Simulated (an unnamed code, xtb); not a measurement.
Stretching the C1–H3 bond in C2H2 (SMILES C#C) (multiplicity 1 held, fragments rigid). Energies count from the point at 1.063 Å.
Geometry at that point (charge 0, multiplicity 1):
```xyz
4

C      0.000     0.000    -0.598
C      0.000     0.000     0.598
H      0.000     0.000    -1.661
H      0.000     0.000     1.661
```

Restricted levels (R-, RO-) in cc, def2 and unpolarised 6-31G sets keep to the state of the molecule at rest. U- levels take the lowest unrestricted solution at each point, which mixes spins at long bonds. Levels need not reach the same state.

Correlated levels freeze the cores.

Programs: unnamed code; xtb for the GFN methods. Values without a source in brackets are computed. The GFN methods have no spin term and hold the electronic entropy of 300 K.

Energies in eV.

| R (Å) | GFN2-xTB | U-MP2/cc-pVDZ | R-SCS-MP2/cc-pVDZ | R-CCSD(T)/cc-pVDZ |
|---|---|---|---|---|
| 0.850 | 1.24 | 1.62 | 1.63 | 1.65 |
| 0.956 | 0.20 | 0.36 | 0.36 | 0.37 |
| 1.063 | 0.00 | 0.00 | 0.00 | 0.00 |
| 1.169 | 0.21 | 0.15 | 0.14 | 0.13 |
| 1.275 | 0.62 | 0.57 | 0.56 | 0.54 |
| 1.435 | 1.38 | 1.44 | 1.43 | 1.37 |
| 1.594 | 2.17 | 2.52 | 2.36 | 2.26 |
| 1.860 | 3.38 | 4.81 | 3.82 | 3.57 |
| 2.125 | 4.35 | 5.67 | 4.98 | 4.52 |
| 2.444 | 5.20 | 6.04 | 5.96 | 5.16 |
| 2.869 | 5.86 | 6.17 | 6.64 | 5.40 |
| 3.401 | 6.23 | 6.21 | 6.70 | 5.29 |

Doubts at one or more of the structures used: a spin-contaminated determinant (U-MP2/cc-pVDZ); a restricted determinant that unrestricted orbitals would lower (R-SCS-MP2/cc-pVDZ, R-CCSD(T)/cc-pVDZ); other coupled-cluster roots lie near (R-CCSD(T)/cc-pVDZ); T1 above 0.05 (R-CCSD(T)/cc-pVDZ).
